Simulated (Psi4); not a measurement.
**C2H5F (SMILES CCF) at HF/STO-3G**

What is the energy change on altering one bond length of C2H5F at HF/STO-3G? The job is set up through a Python script.

The results are computed with Psi4 1.11.

## (1) Starting point

C2H5F has 8 atoms, charge 0, and is taken as a singlet. As SMILES, `CCF`. The coordinates come from a PBE0-D4/def2-TZVP relaxation.

Bond lengths: C1–C2 1.504 Å, C2–F3 1.386 Å, C1–H4 1.093 Å, C1–H5 1.092 Å, C1–H6 1.091 Å, C2–H7 1.094 Å, C2–H8 1.094 Å. Some angles: C1–C2–F3 110.1°, C1–C2–H7 111.6°, C1–C2–H8 111.6°, F3–C2–H7 107.4°, F3–C2–H8 107.4°, C2–C1–H4 109.9°, C2–C1–H5 110.8°, C2–C1–H6 110.8°, H7–C2–H8 108.6°, H4–C1–H5 108.4°.

## (2) Energy and forces at HF/STO-3G

Contents of c2h5f.py:

```python
import psi4

psi4.set_memory('1600 MB')
psi4.set_num_threads(1)
psi4.core.set_output_file('output.dat', False)

mol = psi4.geometry("""
C     -0.431700     0.566900    -0.264600
C      0.378400    -0.599100     0.230500
F      1.663300    -0.186400     0.546500
H     -1.443900     0.237400    -0.512600
H      0.018600     0.998500    -1.160400
H     -0.500300     1.343000     0.499800
H      0.464000    -1.381500    -0.529800
H     -0.056300    -1.036000     1.134800
units angstrom
symmetry c1
no_reorient
no_com
""")

options = {'puream': True, 'e_convergence': 1e-09, 'd_convergence': 1e-08, 'scf_type': 'pk'}
psi4.set_options(options)

result = psi4.gradient("hf/STO-3G")
print('gradient / Eh bohr^-1')
print(result.np.round(6))
```

Started as:

```console
python c2h5f.py
```

output.dat:

```text
[...]
  Running in c1 symmetry.
[...]
  Nuclear repulsion =   79.415969119109732
[...]
  Multiplicity = 1
[...]
  Nalpha       = 13
  Nbeta        = 13
[...]
    Number of basis functions: 20
[...]
   @RHF iter   1:  -175.69335853169747   -2.29448e+00   1.34277e-02 DIIS/ADIIS
[...]
   @RHF iter  10:  -175.75148696621528   -2.84217e-14   2.98156e-09 DIIS
[...]
    Orbital Energies [Eh]
    ---------------------
    Doubly Occupied:
       1A    -25.907715     2A    -11.111723     3A    -11.048928
       4A     -1.473079     5A     -0.986481     6A     -0.806544
       7A     -0.627986     8A     -0.590860     9A     -0.543156
      10A     -0.505567    11A     -0.481643    12A     -0.404001
      13A     -0.402902
[...]
  @RHF Final Energy:  -175.75148696621528
   => Energetics <=
    Nuclear Repulsion Energy =             79.4159691191097323
    One-Electron Energy =                -400.5537403419390330
    Two-Electron Energy =                 145.3862842566140330
    Total Energy =                       -175.7514869662152819
[...]
 Multipole Moments:
 ------------------------------------------------------------------------------------
     Multipole            Electronic (a.u.)      Nuclear  (a.u.)        Total (a.u.)
 ------------------------------------------------------------------------------------
 L = 1.  Multiply by 2.5417464519 to convert [e a0] to [Debye]
 Dipole X            :        -25.2758113           24.8158835           -0.4599278
 Dipole Y            :          3.1363818           -3.2302978           -0.0939160
 Dipole Z            :         -7.9585183            7.8342376           -0.1242807
 Magnitude           :                                                    0.4855919
[...]
  -Total Gradient:
     Atom            X                  Y                   Z
    ------   -----------------  -----------------  -----------------
       1        0.026947275410    -0.024270809696     0.013538246644
       2       -0.029186209911     0.018506420730    -0.013016892374
       3       -0.007152870720    -0.002760050063    -0.001656248773
       4       -0.005411771637    -0.003197495091    -0.001029859505
       5        0.001867700613     0.001832367106    -0.004620905150
       6       -0.000775685243     0.003548759121     0.003785999852
       7        0.006393119534     0.003481270972     0.002992750514
       8        0.007318441955     0.002859536921     0.000006908792
[...]
```

The script printed:

```text
gradient / Eh bohr^-1
[[ 2.6947e-02 -2.4271e-02  1.3538e-02]
 [-2.9186e-02  1.8506e-02 -1.3017e-02]
 [-7.1530e-03 -2.7600e-03 -1.6560e-03]
 [-5.4120e-03 -3.1970e-03 -1.0300e-03]
 [ 1.8680e-03  1.8320e-03 -4.6210e-03]
 [-7.7600e-04  3.5490e-03  3.7860e-03]
 [ 6.3930e-03  3.4810e-03  2.9930e-03]
 [ 7.3180e-03  2.8600e-03  7.0000e-06]]
```

It took 1.4 s on 1 thread of Intel Xeon 6975P-C (Granite Rapids), shared host; peak memory 0.18 GiB.

## (3) The distorted shape at the same level

Contents of c2h5f.py:

```python
import psi4

psi4.set_memory(1600000000)
psi4.set_num_threads(1)
psi4.set_output_file('psi4.out', False)

molecule = psi4.geometry("""
0 1
C
C 1 1.503643
F 2 1.386054 1 110.09735
H 1 1.092988 2 109.86921 3 -179.99878
H 1 1.6373 4 108.36247 2 121.14449
H 1 1.091487 4 108.36434 2 -121.15127
H 2 1.094319 3 107.38351 1 121.66408
H 2 1.094351 7 108.64763 3 -115.84888
units angstrom
symmetry c1
""")

psi4.set_options({
    'basis': 'STO-3G',
    'puream': True,
    'e_convergence': 1e-09,
    'd_convergence': 1e-08,
    'scf_type': 'pk',
})

e_tot, wfn = psi4.gradient("hf", return_wfn=True)
print('gradient / Eh bohr^-1')
print(e_tot.np.round(6))
print(f'energy = {wfn.energy():.10f} Eh')
for k, v in sorted(psi4.core.scalar_variables().items()):
    print(f'{k:45s} {v:18.10f}')
```

Started as:

```console
python c2h5f.py
```

psi4.out:

```text
[...]
  Running in c1 symmetry.
[...]
  Nuclear repulsion =   77.849462459794182
[...]
  Multiplicity = 1
[...]
  Nalpha       = 13
  Nbeta        = 13
[...]
    Number of basis functions: 20
[...]
   @RHF iter   1:  -175.56399521222215   -2.40543e+00   1.39295e-02 ADIIS/DIIS
[...]
   @RHF iter  10:  -175.62686851026979   -9.37916e-13   5.03772e-09 DIIS
[...]
    Orbital Energies [Eh]
    ---------------------
    Doubly Occupied:
       1A    -25.909913     2A    -11.115046     3A    -11.060721
       4A     -1.474219     5A     -0.973357     6A     -0.788813
       7A     -0.619456     8A     -0.590600     9A     -0.536250
      10A     -0.486787    11A     -0.421594    12A     -0.404889
      13A     -0.362429
[...]
  @RHF Final Energy:  -175.62686851026979
   => Energetics <=
    Nuclear Repulsion Energy =             77.8494624597941822
    One-Electron Energy =                -397.4645181065519068
    Two-Electron Energy =                 143.9881871364879089
    Total Energy =                       -175.6268685102697873
[...]
 Multipole Moments:
 ------------------------------------------------------------------------------------
     Multipole            Electronic (a.u.)      Nuclear  (a.u.)        Total (a.u.)
 ------------------------------------------------------------------------------------
 L = 1.  Multiply by 2.5417464519 to convert [e a0] to [Debye]
 Dipole X            :          0.4620272           -0.3807398            0.0812875
 Dipole Y            :         -3.3233894            3.8036834            0.4802940
 Dipole Z            :          3.9220908           -4.0816354           -0.1595446
 Magnitude           :                                                    0.5125860
[...]
  -Total Gradient:
     Atom            X                  Y                   Z
    ------   -----------------  -----------------  -----------------
       1        0.113395296575     0.055734648301     0.082115809906
       2        0.009125404734     0.018821563206    -0.030811695947
       3       -0.000715772742     0.007642999736    -0.003454878977
       4        0.006659110135     0.004732542376     0.003600808497
       5       -0.132664272574    -0.075202725052    -0.057510148494
       6        0.006430715266     0.004669353342     0.002533082728
       7        0.001096118833    -0.008116564554     0.000990498496
       8       -0.003326600228    -0.008281817355     0.002536523791
[...]
```

Standard output:

```text
gradient / Eh bohr^-1
[[ 0.113395  0.055735  0.082116]
 [ 0.009125  0.018822 -0.030812]
 [-0.000716  0.007643 -0.003455]
 [ 0.006659  0.004733  0.003601]
 [-0.132664 -0.075203 -0.05751 ]
 [ 0.006431  0.004669  0.002533]
 [ 0.001096 -0.008117  0.00099 ]
 [-0.003327 -0.008282  0.002537]]
energy = -175.6268685103 Eh
CURRENT ENERGY                                   -175.6268685103
CURRENT REFERENCE ENERGY                         -175.6268685103
DD SOLVATION ENERGY                                 0.0000000000
HF KINETIC ENERGY                                 173.9297218647
HF POTENTIAL ENERGY                              -349.5565903750
HF TOTAL ENERGY                                  -175.6268685103
HF VIRIAL RATIO                                     2.0097576574
NUCLEAR REPULSION ENERGY                           77.8494624598
ONE-ELECTRON ENERGY                              -397.4645181066
PCM POLARIZATION ENERGY                             0.0000000000
PE ENERGY                                           0.0000000000
SCF ITERATION ENERGY                             -175.6268685103
SCF ITERATIONS                                     10.0000000000
SCF TOTAL ENERGY                                 -175.6268685103
TWO-ELECTRON ENERGY                               143.9881871365
```

Run time: 1.5 s. Hardware: 1 thread of Intel Xeon 6975P-C (Granite Rapids), shared host; peak memory 0.18 GiB.

## (4) Outcome

Level: HF/STO-3G.

| quantity | value |
| --- | --- |
| first shape: total energy | -175.75149 Eh |
| first shape: dipole moment | 1.23 D |
| first shape: HOMO energy | -10.96 eV |
| first shape: LUMO energy | 15.32 eV |
| first shape: HOMO–LUMO gap | 26.28 eV |
| first shape: largest force on an atom | 1.991 eV/Å |
| distorted shape: total energy | -175.62687 Eh |
| distorted shape: dipole moment | 1.30 D |
| distorted shape: HOMO energy | -9.86 eV |
| distorted shape: LUMO energy | 8.68 eV |
| distorted shape: HOMO–LUMO gap | 18.54 eV |
| distorted shape: largest force on an atom | 8.381 eV/Å |
| energy change with the C1–H5 bond stretched from 1.092 to 1.637 Å | 3.391 eV |

**Reading.** With the C1–H5 bond stretched from 1.092 to 1.637 Å the energy rises by 3.39 eV (327 kJ/mol). The first shape isn't relaxed at this level, so the change isn't measured from a minimum. The minimal basis adds a large error of its own. The largest force (first shape) is 1.99 eV/Å: the shape isn't a stationary point for this species at this level.
